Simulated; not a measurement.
We consider zinc-blende HgSe, described by r²SCAN0 (plane waves, PAW).

Settings: plane-wave cutoff 520 eV, 8×8×8 k mesh, Fermi–Dirac smearing 0.01 eV, scalar-relativistic PAW data made under PBE.

The cell has the measured lattice: a = b = c = 6.085 Å, α = β = γ = 90.00°.

Estimate the band gap that the calculation returns.


- band gap = 0.53 eV (on the SCF k mesh)

Note: cell and atoms aren't relaxed at this level (pressure 1.5 GPa).

Spin–orbit coupling is not included; with these elements it can move the gap by several tenths of an eV or more.

Static lattice: no zero-point or thermal effects.
